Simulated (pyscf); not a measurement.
A first-order saddle from PySCF, ωB97X-D3(BJ)/def2-SVP:

```
C
H 1 1.1014
H 1 1.1019 2 109.88
H 1 1.2964 2 101.50 3 -106.68
C 4 1.4152 1 174.39 2 59.29
H 5 1.0963 4 104.74 1 -2.26
H 5 1.0972 6 114.00 4 113.22
H 5 1.0973 6 113.99 7 133.53
Al 1 1.9424 2 118.33 3 139.56
H 9 1.5941 1 119.11 2 22.77
C 9 1.9593 10 119.21 1 -176.10
H 11 1.1023 9 113.30 10 179.00
H 11 1.1048 12 107.62 9 -123.17
H 11 1.1049 12 107.70 13 -113.74
```
Charge 0, spin multiplicity 2.

Surface: doublet, charge 0. Lowest wavenumbers (cm⁻¹): 1665i, 32, 34, 41, 90.

Question: What reaction is this the transition state of?

Answer: CH₄ (SMILES C) + •H₂C–AlH–CH₃ (SMILES [CH2][AlH][CH3]) <-> CH₃• (SMILES [CH3]) + H₃C–AlH–CH₃ (SMILES [CH3][AlH][CH3]), a hydrogen abstraction read from left to right: C–H broken and C–H formed. At ωB97M-D3(BJ)/def2-TZVP it lies +0.89 eV from the left side and +0.53 eV from the right (each side as separated species at their lowest minima found). On the product side the descent ends in a bound adduct (not fully relaxed), 0.39 eV under the separated species and 0.87 eV under the saddle at ωB97X-D3(BJ)/def2-TZVP. •H₂C–AlH–CH₃ lies 0.62 eV over its isomer [H₃C–Al–CH₃]• (electronic energy, ωB97M-D3(BJ)/def2-TZVP). One saddle was located; it need not be the lowest between these sides. The angle at the transferred H is 174°.
